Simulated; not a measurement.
# HGeN⁺, doublet in cc-pVDZ: errors against UCCSDTQ

Geometry: that of the HGeN, singlet, kept fixed.

```xyz
3

Ge    0.0000    0.0000    0.0361
N     0.0000    0.0000   -1.5920
H     0.0000    0.0000    1.5559
```

Basis cc-pVDZ. Only valence electrons are correlated (noble-gas cores and the filled d shells of p-block atoms frozen), which leaves 9 electrons in 31 orbitals. R marks a restricted (for open shells ROHF) determinant, U an unrestricted one. Active spaces: valence = (9e, 9o) chosen from the atoms' valence shells. No spin–orbit coupling is included, and no scalar relativity.

Full CI isn't at hand for all of this; UCCSDTQ serves as the reference, and is uncertain by about the last step of the cluster series. The frozen core follows each run's orbitals, which can shift R against U totals by a few meV for light atoms and by up to 0.1 eV past Ca.

Unrestricted rows (U) aren't spin-pure: their determinants' ⟨S²⟩ exceeds S(S+1) by up to 0.46, so they mix in states of higher spin.

* UHF ⟨S²⟩: 1.210
* T1 diagnostic (RCCSD): 0.0360
* largest doubles amplitude (RCCSD): 0.121
* T1 diagnostic (UCCSD): 0.0882

```
    level  E − E(UCCSDTQ) (meV)  share of correlation (%)  wall time
      UHF                  6491                      4.97          –
     UMP2                  1628                     76.17          –
    UCCSD                   371                     94.56          –
 UCCSD(T)                   105                     98.47       18 s
   UCCSDT                    32                     99.53          –
UCCSDT(Q)                   -14                    100.20       33 s
```

The correlation energy at UCCSDTQ, counted from RHF, is -6.830 eV. That run took 70 s on 2 threads of AMD EPYC 7R13 with a shared H100 80 GB, shared host.

Run but not shown, since their state or frozen core can't be matched to the reference's or they repeat it: RHF, RMP2, RCCSD, RCCSD(T), BCCD(T), RCCSDT, RCCSDT(Q), RCCSDTQ, CASSCF (valence space), NEVPT2 (valence space), MRCISD (valence space), MRCISD+Q (valence space).

Times hold each run's SCF and search for its determinant on a shared host, so for small cases they say little of a method's own cost; they ran on 1 thread of AMD EPYC 7R13.

Natural occupations of CASSCF (valence space) about the gap: 1.986 1.977 1.935 1.915 0.981 0.088 0.070 0.034 0.014; effectively unpaired electrons, Σ n²(2−n)², 1.10.
